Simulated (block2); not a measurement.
# SiHF2 (SMILES F[SiH]F): a chain of runs

Wanted: a single-point energy (doublet SiHF2, IC-MRCISD(5,5)/6-31G), then the energy (singlet [SiHF2]+, IC-MRCISD(4,5)/6-31G), then a single-point energy (doublet SiHF2, IC-MRCISD(5,5)/6-31G) of F2HSi. 

Program for the calculation: block2 0.5.4.

## 1. The molecule

SiHF2 has 4 atoms, charge 0, and is taken as a doublet. SMILES: `F[SiH]F`. The shape is that of a GFN2-xTB optimisation.

Bond lengths: F1–Si2 1.606 Å, Si2–F3 1.606 Å, Si2–H4 1.439 Å. Angles: F1–Si2–F3 100.4°, F1–Si2–H4 108.7°, F3–Si2–H4 108.6°.

## 2. A single-point energy at IC-MRCISD(5,5)/6-31G (run 1)

Contents of mol.xyz:

```xyz
4
F2HSi
F      1.226950     0.652980    -0.410280
Si    -0.028060    -0.342890    -0.301090
F     -1.234200     0.716240    -0.252780
H      0.035310    -1.026330     0.964150
```

Contents of job.py:

```python
import numpy as np
from pyscf import cc, gto, mcscf, scf
from pyblock2.icmr.icmrcisd_full import WickICMRCISD

mol = gto.M(atom="mol.xyz", basis="6-31g", spin=1, verbose=4)
print("basis functions               : %d" % (mol.nao))
mf = scf.ROHF(mol)
mf.conv_tol = 1e-10
mf.max_cycle = 200
mf.kernel()
if not mf.converged:
    mf = mf.newton().run(mf.mo_coeff, mf.mo_occ)
print("reference energy              : %.10f" % (mf.e_tot))
occ_no, mo = mcscf.addons.make_natural_orbitals(cc.CCSD(mf.to_uhf(), frozen=7).run())
mf.mo_coeff = mo
mc = mcscf.CASSCF(mf, 5, 5)
mc.fcisolver.conv_tol = 1e-12
mc.fix_spin_(ss=0.75)
mc.max_cycle_macro = 50
mc.conv_tol = 1e-7
mc.canonicalization = True
mc.verbose = 4
mc.kernel(mf.mo_coeff)
print("CASSCF converged:", mc.converged)
print(f"E(CASSCF)                     : {mc.e_tot:.10f}")
dm1 = mc.fcisolver.make_rdm1(mc.ci, 5, mc.nelecas)
print("NOONs                         :", np.round(np.linalg.eigvalsh(dm1)[::-1], 5).tolist())
post = WickICMRCISD(mc).run()
print("dynamic correlation           : %.10f" % (post.e_tot - mc.e_tot))
print("total energy                  : %.10f" % (post.e_tot))
```

Started as:

```console
$ python job.py
```

Output:

```text
[INPUT] verbose = 4
[... 61 lines left out ...]
reference energy              : -488.3300882046
[... 28 lines left out ...]
UCCSD converged
[... 79 lines left out ...]
1-step CASSCF converged in  13 macro (228 JK  45 micro) steps
[... 4 lines left out ...]
CASSCF converged: True
[... 1 line left out ...]
NOONs                         : [1.98695, 1.98453, 1.00076, 0.01573, 0.01203]
```

Run time: 56 s. Hardware: 1 thread of Arm Neoverse V2, shared host; peak memory 21 GiB.

The run ended with an error.

## 3. The singlet cation: a single-point energy at IC-MRCISD(4,5)/6-31G (run 2)

Contents of dmrgscf.py:

```python
import numpy as np
from pyscf import cc, gto, mcscf, scf
from pyblock2.icmr.icmrcisd_full import WickICMRCISD

mol = gto.M(atom=[
    ("F", (1.226950, 0.652980, -0.410280)),
    ("Si", (-0.028060, -0.342890, -0.301090)),
    ("F", (-1.234200, 0.716240, -0.252780)),
    ("H", (0.035310, -1.026330, 0.964150)),
], basis="6-31g", charge=1, verbose=4)
print("basis functions = %d" % (mol.nao))
mf = scf.RHF(mol)
mf.conv_tol = 1e-10
mf.max_cycle = 200
mf.kernel()
if not mf.converged:
    mf = mf.newton().run(mf.mo_coeff, mf.mo_occ)
print(f"E(SCF) = {mf.e_tot:.10f}")
# CCSD natural orbitals
occ_no, mo = mcscf.addons.make_natural_orbitals(cc.CCSD(mf, frozen=7).run())
mf.mo_coeff = mo
mc = mcscf.CASSCF(mf, 5, 4)
mc.fcisolver.conv_tol = 1e-12
mc.fix_spin_(ss=0)
mc.max_cycle_macro = 50
mc.conv_tol = 1e-7
mc.canonicalization = True
mc.verbose = 4
mc.kernel(mf.mo_coeff)
print("CASSCF converged:", mc.converged)
print(f"E(CASSCF) = {mc.e_tot:.10f}")
dm1 = mc.fcisolver.make_rdm1(mc.ci, 5, mc.nelecas)
print("natural occupations =", np.round(np.linalg.eigvalsh(dm1)[::-1], 5).tolist())
post = WickICMRCISD(mc).run()
print("dynamic correlation = %.10f" % (post.e_tot - mc.e_tot))
print(f"final energy = {post.e_tot:.10f}")
```

Started as:

```console
$ python dmrgscf.py
```

Output:

```text
[INPUT] verbose = 4
[... 64 lines left out ...]
converged SCF energy = -487.954683713405
[... 31 lines left out ...]
CCSD converged
[... 136 lines left out ...]
1-step CASSCF converged in  42 macro (830 JK 161 micro) steps
[... 4 lines left out ...]
CASSCF converged: True
[... 1 line left out ...]
natural occupations = [1.98089, 1.96453, 0.03442, 0.01887, 0.0013]
```

Run time: 49 s. Hardware: 1 thread of Arm Neoverse V2, shared host; peak memory 21 GiB.

The program stopped with an error.

## 4. The distorted shape: a single-point energy at IC-MRCISD(5,5)/6-31G (run 3)

Contents of dmrgscf.py:

```python
import numpy as np
from pyscf import cc, gto, mcscf, scf
from pyblock2.icmr.icmrcisd_full import WickICMRCISD

mol = gto.M(atom=[
    ("F", (1.854484, 1.150938, -0.464877)),
    ("Si", (-0.028060, -0.342890, -0.301090)),
    ("F", (-1.234200, 0.716240, -0.252780)),
    ("H", (0.035310, -1.026330, 0.964150)),
], basis="6-31g", spin=1, verbose=3)
print("basis functions          = %d" % (mol.nao))
mf = scf.ROHF(mol)
mf.conv_tol = 1e-10
mf.max_cycle = 200
mf.kernel()
if not mf.converged:
    mf = mf.newton().run(mf.mo_coeff, mf.mo_occ)
print(f"E(HF)                    = {mf.e_tot:.10f}")
# CCSD natural orbitals
occ_no, mo = mcscf.addons.make_natural_orbitals(cc.CCSD(mf.to_uhf(), frozen=7).run())
mf.mo_coeff = mo
mc = mcscf.CASSCF(mf, 5, 5)
mc.fcisolver.conv_tol = 1e-12
mc.fix_spin_(ss=0.75)
mc.max_cycle_macro = 50
mc.conv_tol = 1e-7
mc.canonicalization = True
mc.verbose = 4
mc.kernel(mf.mo_coeff)
print("CASSCF converged:", mc.converged)
print("CASSCF energy            = %.10f" % (mc.e_tot))
dm1 = mc.fcisolver.make_rdm1(mc.ci, 5, mc.nelecas)
print("NOONs                    =", np.round(np.linalg.eigvalsh(dm1)[::-1], 5).tolist())
post = WickICMRCISD(mc).run()
print(f"dynamic correlation      = {post.e_tot - mc.e_tot:.10f}")
print("final energy             = %.10f" % (post.e_tot))
```

Started as:

```console
$ python dmrgscf.py
```

Output:

```text
basis functions          = 33
converged SCF energy = -488.220840849248
E(HF)                    = -488.2208408492
E(UCCSD) = -488.5354476376264  E_corr = -0.3146067883783101

[... 22 lines left out ...]
sorting_mo_energy = False
[... 47 lines left out ...]
1-step CASSCF converged in  15 macro (244 JK  52 micro) steps
[... 2 lines left out ...]
CASSCF energy = -488.277925319303
[... 1 line left out ...]
CASSCF converged: True
CASSCF energy            = -488.2779253193
NOONs                    = [1.97992, 1.87517, 1.01033, 0.11512, 0.01947]
```

Run time: 51 s. Hardware: 1 thread of Arm Neoverse V2, shared host; peak memory 21 GiB.

The run ended with an error.

## 5. Outcome

```
                   quantity                value
run 1, IC-MRCISD(5,5)/6-31G  no result (crashed)
             singlet cation  no result (crashed)
            distorted shape  no result (crashed)
```

In words: 3 of the 3 runs gave no usable result.
